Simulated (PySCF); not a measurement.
One formula, C3H3F3, several structures.

PySCF, CAM-B3LYP/def2-SVPD, density fitting, gas phase; each molecule at its own PBE0-D3(BJ)/def2-SVP geometry, one conformer. Singlet excitations by full TDDFT with frozen cores, triplets by Tamm–Dancoff TDDFT and ionisation energies by ΔSCF, from the lowest of the holes tried. 

Torsions of the conformers computed, which needn't be the lowest (atom-mapped SMILES):
- `[CH2:1]=[C:2]([F:3])[CH:4]([F:5])[F:6]`: C1–C2–C4–F5 54°
- `[CH2:1]=[CH:2][C:3]([F:4])([F:5])[F:6]`: C1–C2–C3–F4 -4°
- `[F:1]/[CH:2]=[CH:3]/[CH:4]([F:5])[F:6]`: C2–C3–C4–F5 -122°
- `[F:1][CH2:2][CH:3]=[C:4]([F:5])[F:6]`: F1–C2–C3–C4 113°
- `[F:1]/[CH:2]=[C:3](\[F:4])[CH2:5][F:6]`: C2–C3–C5–F6 2°
- `[F:1]/[CH:2]=[CH:3]\[CH:4]([F:5])[F:6]`: C2–C3–C4–F5 -121°
- `[F:1]/[CH:2]=[C:3](/[F:4])[CH2:5][F:6]`: C2–C3–C5–F6 115°

Reference: `C=C(F)C(F)F`, with HOMO energy -9.62 eV, LUMO energy 0.38 eV, lowest singlet excitation 7.21 eV, lowest triplet excitation 4.13 eV, mean polarisability 39.9 au, dipole moment 0.90 D and vertical ionisation energy 10.78 eV.

Changes against it:

```tsv
molecule	Δ electronic energy (kcal/mol)	Δ HOMO energy (eV)	Δ LUMO energy (eV)	Δ lowest singlet excitation (eV)	Δ lowest triplet excitation (eV)	Δ mean polarisability (au)	Δ dipole moment (D)	Δ vertical ionisation energy (eV)
FCC=C(F)F	+0.9	+0.19	+0.52	+0.11	+0.39	+0.6	+0.69	-0.22
F/C=C(\F)CF	+8.5	+0.64	+0.82	-0.70	+0.29	+0.2	+0.71	-0.66
F/C=C\C(F)F	-2.5	-0.20	+0.11	+0.31	+0.24	+0.4	+1.44	+0.19
F/C=C(/F)CF	+8.3	+0.37	+0.18	-0.19	-0.03	+0.4	+0.96	-0.36
```

Rows whose labels were lost:

```
row  Δ electronic energy (kcal/mol)  Δ HOMO energy (eV)  Δ LUMO energy (eV)  Δ lowest singlet excitation (eV)  Δ lowest triplet excitation (eV)  Δ mean polarisability (au)  Δ dipole moment (D)  Δ vertical ionisation energy (eV)
  P                           -13.4               -0.59               -0.14                             +0.53                             +0.24                        +0.1                +1.60                              +0.58
  Q                            -2.2               -0.03               +0.20                             +0.27                             +0.24                        +0.4                +0.60                              +0.02
```

Question: Which row belongs to which of `C=CC(F)(F)F` and `F/C=C/C(F)F`?

Answer: P = `C=CC(F)(F)F` and Q = `F/C=C/C(F)F`. P and Q are told apart most clearly by the electronic energy (-13.4 against -2.2 kcal/mol).

Question: Which row has the smallest HOMO–LUMO gap and which the largest, and does the HOMO or the LUMO shift more there?

Answer: Smallest, counted from the reference: `F/C=C(/F)CF`, -0.19 eV (HOMO +0.37, LUMO +0.18), the larger shift being that of the HOMO. Largest: P, +0.45 eV (HOMO -0.59, LUMO -0.14), the larger shift being that of the HOMO.

Time and hardware: 7 timed runs behind this (TDDFT CAM-B3LYP/def2-SVPD; inputs of 9 atoms) took 26 to 64 s of wall time each (median 59 s), on one thread of various Arm Neoverse processors. The hosts were shared with other jobs.
